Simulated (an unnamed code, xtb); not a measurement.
# Relaxing a trial structure of C2F3O+

The starting geometry of this gas-phase singlet has its atoms placed at random.

```xyz
6

C    -0.4698   -1.0716   -1.1571
C    -0.0285   -1.0005    1.8798
F    -0.7677   -0.4269    0.4066
F     0.4033    0.2856    0.9251
F     0.3802    0.3126   -0.8562
O     0.8337    1.2316    0.2388
```

Question: One run relaxed it with r2SCAN-D4/def2-SVP. What is a likely outcome?

Answer: It loosens into CFO + CF2, which stay close as a complex (formulas without charges). Distances that change by over a tenth: F5–O6 (1.50 → 2.31 Å). Contacts that open: F4–O6 (1.25 → 2.69 Å). Contacts that close: C1–F5 (1.65 → 1.22 Å), C1–O6 (2.99 → 1.13 Å), C2–F3 (1.75 → 1.25 Å), C2–F4 (1.66 → 1.41 Å).

The energy falls by 25.96 eV over 66 steps:

```
step  E − E(last) (eV)
   1            25.965
   8             9.978
  15             9.137
  23             8.873
  30             4.779
  37             0.375
  44             0.197
  52             0.023
  59             0.000
  66             0.000
```

Final geometry (Å):

```yaml
atoms:
  - { symbol: C, position_ang: [0.0099, -0.0998, -1.1404] }
  - { symbol: C, position_ang: [0.4137, -0.0243, 2.2053] }
  - { symbol: F, position_ang: [-0.7603, -0.4481, 2.2797] }
  - { symbol: F, position_ang: [0.6583, 0.0918, 0.8179] }
  - { symbol: F, position_ang: [1.0926, 0.2732, -1.5522] }
  - { symbol: O, position_ang: [-1.0627, -0.4618, -1.1732] }
```

From the same start GFN2-xTB ends elsewhere, differing in C1–C2 (1.55 against 3.37 Å here), C1–F3 (1.29 against 3.52 Å here), C2–F3 (2.45 against 1.25 Å here), F4–O6 (1.40 against 2.69 Å here).

From so rough a start the end depends on the optimiser's path, so another program may land elsewhere. No frequencies were run, so the end isn't proven a minimum. Run with the unnamed code, 6 min on 1 thread of Intel(R) Xeon(R) Processor @ 2.50GHz (Skylake/Cascade Lake), on a shared host.
